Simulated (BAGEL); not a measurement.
**HOF (SMILES OF) at RI-MP2/aug-cc-pVTZ (density fitting with cc-pvqz-jkfit)**

Aim: the energy change on altering one bond length of HOF at RI-MP2/aug-cc-pVTZ (density fitting with cc-pvqz-jkfit), from 2 runs. 

Program for the calculation: BAGEL 1.2.2.

7 further runs of the same task are left out: 7 set aside as unsound or not needed.

## Step 1: Starting point

HOF: 3 atoms, total charge 0, spin state singlet. As SMILES, `OF`. The shape is that of a PBE0-D4/def2-TZVP optimisation.

Bond lengths: O1–F2 1.406 Å, O1–H3 0.969 Å. Angles: F2–O1–H3 99.1°.

## Step 2: A single-point energy at RI-MP2/aug-cc-pVTZ (density fitting with cc-pvqz-jkfit)

The input, input.json:

```json
{ "bagel" : [

{
  "title" : "molecule",
  "basis" : "aug-cc-pvtz.json",
  "df_basis" : "cc-pvqz-jkfit",
  "angstrom" : "true",
  "geometry" : [
    { "atom" : "O", "xyz" : [       0.430590,      -0.210340,       0.216330 ] },
    { "atom" : "F", "xyz" : [      -0.221910,       1.014620,      -0.010980 ] },
    { "atom" : "H", "xyz" : [      -0.208690,      -0.804280,      -0.205350 ] }
  ]
},

{ "title" : "hf" },

{ "title" : "mp2", "ncore" : 2 }

]}
```

The basis set aug-cc-pVTZ is read from a file made from the Basis Set Exchange's data (not shown).

Started as:

```console
$ BAGEL_NUM_THREADS=1 BAGEL input.json > input.out
```

The program printed:

```text
* using 1 threads per process

  ===============================================================
  ===============================================================

  *** Geometry ***

  { "atom" : "O", "xyz" : [      0.813697,     -0.397485,      0.408804 ] },
  { "atom" : "F", "xyz" : [     -0.419349,      1.917354,     -0.020749 ] },
  { "atom" : "H", "xyz" : [     -0.394367,     -1.519869,     -0.388055 ] },

  Number of auxiliary basis functions:      263

  Since a DF basis is specified, we compute 2- and 3-index integrals:
    o Being stored without compression. Storage requirement is 0.028 GB

  Number of basis functions:      115
  Number of electrons      :       18

    * METHOD: MOLECULE                             0.08

  *** RHF ***

  === Nuclear Repulsion ===
    34.0627011079

      * DIIS with orbital gradients will be used.

  === RHF iteration (aug-cc-pvtz.json) ===
      0       -174.72061565          0.01310158           0.02
      1       -174.78834149          0.00705507           0.02
      2       -174.80845326          0.00135188           0.02
      3       -174.80917007          0.00077291           0.02
      4       -174.80937964          0.00016079           0.02
      5       -174.80939827          0.00006866           0.02
      6       -174.80940263          0.00002447           0.02
      7       -174.80940331          0.00000836           0.02
      8       -174.80940337          0.00000403           0.02
      9       -174.80940339          0.00000200           0.02
     10       -174.80940339          0.00000097           0.02
     11       -174.80940339          0.00000035           0.02
     12       -174.80940339          0.00000008           0.02
     13       -174.80940339          0.00000003           0.02
     14       -174.80940339          0.00000001           0.02
    * SCF iteration converged.

    * Permanent dipole moment:
           (    0.329316,     0.719435,     0.263079) a.u.

    * METHOD: HF                                   0.42

  *** RHF ***

  === Nuclear Repulsion ===
    34.0627011079

      * DIIS with orbital gradients will be used.

  === RHF iteration (aug-cc-pvtz.json) ===
      0       -174.80940339          0.00000000           0.02
    * SCF iteration converged.

    * Permanent dipole moment:
           (    0.329315,     0.719435,     0.263079) a.u.

  === DF-MP2 calculation ===

    * freezing 2 orbitals
    * 3-index integral transformation done
    * assembly done

      MP2 correlation energy:   -0.5168824748      0.02

      MP2 total energy:       -175.3262858671

    * METHOD: MP2                                  0.07

  ===============================================================
```

Run time: 0.72 s. Hardware: 1 thread of Arm Neoverse V2, shared host.

## Step 3: The distorted shape

The input, calc.json:

```json
{ "bagel" : [

{
  "title" : "molecule",
  "basis" : "aug-cc-pvtz.json",
  "df_basis" : "cc-pvqz-jkfit",
  "angstrom" : "true",
  "geometry" : [
    { "atom" : "O", "xyz" : [       0.526465,      -0.121265,       0.279571 ] },
    { "atom" : "F", "xyz" : [      -0.126035,       1.103695,       0.052261 ] },
    { "atom" : "H", "xyz" : [      -0.208690,      -0.804280,      -0.205350 ] }
  ]
},

{ "title" : "hf", "charge" : 0 },

{ "title" : "mp2", "charge" : 0, "ncore" : 2 }

]}
```

The basis set aug-cc-pVTZ is read from a file made from the Basis Set Exchange's data (not shown).

Started as:

```console
$ BAGEL_NUM_THREADS=1 BAGEL calc.json > calc.out
```

The program printed:

```text
* using 1 threads per process

  ===============================================================
  ===============================================================

  *** Geometry ***

  { "atom" : "O", "xyz" : [      0.994875,     -0.229158,      0.528313 ] },
  { "atom" : "F", "xyz" : [     -0.238172,      2.085681,      0.098759 ] },
  { "atom" : "H", "xyz" : [     -0.394367,     -1.519869,     -0.388055 ] },

  Number of auxiliary basis functions:      263

  Since a DF basis is specified, we compute 2- and 3-index integrals:
    o Being stored without compression. Storage requirement is 0.028 GB

  Number of basis functions:      115
  Number of electrons      :       18

    * METHOD: MOLECULE                             0.08

  *** RHF ***

  === Nuclear Repulsion ===
    33.3609564735

      * DIIS with orbital gradients will be used.

  === RHF iteration (aug-cc-pvtz.json) ===
      0       -174.68952116          0.01359874           0.02
      1       -174.76231615          0.00779597           0.02
      2       -174.78748235          0.00139611           0.02
      3       -174.78838963          0.00086141           0.02
      4       -174.78868199          0.00021931           0.02
      5       -174.78872066          0.00008777           0.02
      6       -174.78872826          0.00002865           0.02
      7       -174.78872919          0.00001079           0.02
      8       -174.78872929          0.00000525           0.02
      9       -174.78872932          0.00000268           0.02
     10       -174.78872933          0.00000135           0.02
     11       -174.78872933          0.00000045           0.02
     12       -174.78872933          0.00000012           0.02
     13       -174.78872933          0.00000004           0.02
     14       -174.78872933          0.00000001           0.02
     15       -174.78872933          0.00000001           0.02
    * SCF iteration converged.

    * Permanent dipole moment:
           (    0.374188,     0.777203,     0.294461) a.u.

    * METHOD: HF                                   0.44

  *** RHF ***

  === Nuclear Repulsion ===
    33.3609564735

      * DIIS with orbital gradients will be used.

  === RHF iteration (aug-cc-pvtz.json) ===
      0       -174.78872933          0.00000000           0.02
    * SCF iteration converged.

    * Permanent dipole moment:
           (    0.374188,     0.777203,     0.294461) a.u.

  === DF-MP2 calculation ===

    * freezing 2 orbitals
    * 3-index integral transformation done
    * assembly done

      MP2 correlation energy:   -0.5236471994      0.02

      MP2 total energy:       -175.3123765289

    * METHOD: MP2                                  0.07

  ===============================================================
```

Wall time 0.76 s (1 thread of Arm Neoverse V2, shared host).

## Step 4: Outcome

At RI-MP2/aug-cc-pVTZ (density fitting with cc-pvqz-jkfit), 2 core orbitals frozen:

| quantity | value |
| --- | --- |
| first shape: total energy | -175.32629 Eh |
| first shape: correlation energy (2 core orbitals frozen) | -516.9 mEh |
| distorted shape: total energy | -175.31238 Eh |
| distorted shape: correlation energy (2 core orbitals frozen) | -523.6 mEh |
| energy change with the O1–H3 bond stretched from 0.969 to 1.115 Å | 0.378 eV |

What this shows: With the O1–H3 bond stretched from 0.969 to 1.115 Å the energy rises by 0.38 eV (8.7 kcal/mol). The first shape isn't relaxed at this level, so the change isn't measured from a minimum.
